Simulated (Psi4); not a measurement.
# AlH2F (SMILES [H][Al]([H])[F]): B3LYP/cc-pVTZ (sweep point 6)

What is the vertical singlet–triplet gap of AlH2F at B3LYP/cc-pVTZ (sweep point 6)? 

The results are computed with Psi4 1.11.

## Step 1: The system as given

AlH2F has 4 atoms, charge 0, and is taken as a singlet. As SMILES, `[H][Al]([H])[F]`. Geometry: a GFN2-xTB relaxation, a rough one for these elements and not checked as a minimum.

Bond lengths: Al1–F4 1.642 Å, Al1–H2 1.528 Å, Al1–H3 1.528 Å. Angles: H2–Al1–F4 119.2°, H3–Al1–F4 119.2°, H2–Al1–H3 121.7°.

## Step 2: The energy at B3LYP/cc-pVTZ (sweep point 6)

The input, input.in:

```
memory 1600 MB

molecule m {
  0 1
  Al     0.03703863     0.06175625     0.00177634
  H      2.92323624    -0.03376941     0.02660734
  H     -1.39648871     2.56779765    -0.03669848
  F     -1.56378616    -2.59578450     0.00831479
  units au
  symmetry c1
}

set basis cc-pVTZ
set reference rks
set puream true
set scf_type pk
set dft_radial_points 99
set dft_spherical_points 590

e_tot, wfn = energy('b3lyp', return_wfn=True)
```

Command:

```sh
$ psi4 input.in input.out -n 1
```

input.out:

```text
[...]
  Running in c1 symmetry.
[...]
  Nuclear repulsion =   50.398213586904838
[...]
  Multiplicity = 1
[...]
  Nalpha       = 12
  Nbeta        = 12
[...]
    Number of basis functions: 92
[...]
   @RKS iter   1:  -343.50730631595610   -4.81594e-01   5.83882e-03 DIIS/ADIIS
[...]
   @RKS iter   7:  -343.60198044814007   -4.33237e-08   2.08701e-07 DIIS
[...]
    Orbital Energies [Eh]
    ---------------------
    Doubly Occupied:
       1A    -56.061971     2A    -24.648321     3A     -4.150084
       4A     -2.707884     5A     -2.701205     6A     -2.698893
       7A     -1.150107     8A     -0.474315     9A     -0.415666
      10A     -0.415179    11A     -0.389677    12A     -0.316291
[...]
  @RKS Final Energy:  -343.60198044814007
   => Energetics <=
    Nuclear Repulsion Energy =             50.3982135869048378
    One-Electron Energy =                -578.4680657156307007
    Two-Electron Energy =                 208.6315248279396997
    DFT Exchange-Correlation Energy =     -24.1636531473539193
    Empirical Dispersion Energy =           0.0000000000000000
    VV10 Nonlocal Energy =                  0.0000000000000000
    Total Energy =                       -343.6019804481400683
[...]
 Multipole Moments:
 ------------------------------------------------------------------------------------
     Multipole            Electronic (a.u.)      Nuclear  (a.u.)        Total (a.u.)
 ------------------------------------------------------------------------------------
 L = 1.  Multiply by 2.5417464519 to convert [e a0] to [Debye]
 Dipole X            :         -1.2817053            1.5211152            0.2394099
 Dipole Y            :         -2.1268486            2.5246823            0.3978337
 Dipole Z            :          0.0116775           -0.0100376            0.0016399
 Magnitude           :                                                    0.4643182
[...]
```

Run time: 12 s. Hardware: 1 thread of Intel Xeon Platinum 8375C at 2.90GHz (Ice Lake), shared host; peak memory 1 GiB.

## Step 3: The triplet

The input, input.inp:

```
memory 1600 MB

molecule molecule1 {
  0 3
  Al     0.03703863     0.06175625     0.00177634
  H      2.92323624    -0.03376941     0.02660734
  H     -1.39648871     2.56779765    -0.03669848
  F     -1.56378616    -2.59578450     0.00831479
  units bohr
  symmetry c1
}

set globals {
  basis                cc-pVTZ
  reference            uks
  puream               true
  scf_type             pk
  dft_radial_points    99
  dft_spherical_points 590
  maxiter              150
}

energy_value, wavefunction = energy("b3lyp", return_wfn=True)
print_variables()
```

Command:

```sh
$ psi4 -i input.inp -o input.out -n 1
```

input.out:

```text
[...]
  Running in c1 symmetry.
[...]
  Nuclear repulsion =   50.398213586904838
[...]
  Multiplicity = 3
[...]
  Nalpha       = 13
  Nbeta        = 11
[...]
    Number of basis functions: 92
[...]
   @UKS iter   1:  -343.30544859823027   -2.79736e-01   5.84719e-03 ADIIS/DIIS
[...]
   @UKS iter  10:  -343.39936959153238   -2.51387e-08   2.82181e-07 DIIS
[...]
   @S^2 Observed:                2.007543464E+00
[...]
    Orbital Energies [Eh]
    ---------------------
    Alpha Occupied:
       1A    -56.075411     2A    -24.660906     3A     -4.165039
       4A     -2.720457     5A     -2.719155     6A     -2.716147
       7A     -1.161980     8A     -0.516469     9A     -0.446485
      10A     -0.445957    11A     -0.425245    12A     -0.408509
      13A     -0.134857
    Alpha Virtual:
      14A     -0.036277    15A     -0.000926    16A      0.064314
      17A      0.082315    18A      0.105027    19A      0.142166
      20A      0.162915    21A      0.182422    22A      0.187735
      23A      0.236035    24A      0.275896    25A      0.299885
[...]
  @UKS Final Energy:  -343.39936959153238
   => Energetics <=
    Nuclear Repulsion Energy =             50.3982135869048378
    One-Electron Energy =                -577.8936980766044371
    Two-Electron Energy =                 208.1787623153549873
    DFT Exchange-Correlation Energy =     -24.0826474171877614
    Empirical Dispersion Energy =           0.0000000000000000
    VV10 Nonlocal Energy =                  0.0000000000000000
    Total Energy =                       -343.3993695915323769
[...]
 Multipole Moments:
 ------------------------------------------------------------------------------------
     Multipole            Electronic (a.u.)      Nuclear  (a.u.)        Total (a.u.)
 ------------------------------------------------------------------------------------
 L = 1.  Multiply by 2.5417464519 to convert [e a0] to [Debye]
 Dipole X            :         -1.1399305            1.5211152            0.3811847
 Dipole Y            :         -1.8926871            2.5246823            0.6319952
 Dipole Z            :          0.0023092           -0.0100376           -0.0077284
 Magnitude           :                                                    0.7380918
[...]
```

Run time: 18 s. Hardware: 1 thread of Intel Xeon Platinum 8375C at 2.90GHz (Ice Lake), shared host; peak memory 1 GiB.

## Step 4: Results

At B3LYP/cc-pVTZ (sweep point 6):

```
                                        quantity          value
                           singlet: total energy  -343.60198 Eh
                          singlet: dipole moment         1.18 D
                            singlet: HOMO energy       -8.61 eV
                            singlet: LUMO energy       -1.57 eV
                          singlet: HOMO–LUMO gap        7.03 eV
                           triplet: total energy  -343.39937 Eh
                          triplet: dipole moment         1.88 D
     triplet: HOMO energy (highest over α and β)       -3.67 eV
                                   triplet: ⟨S²⟩          2.008
vertical energy of the triplet above the singlet       5.513 eV
```

**Reading.** At this shape the triplet lies 5.51 eV (127 kcal/mol) above the singlet.
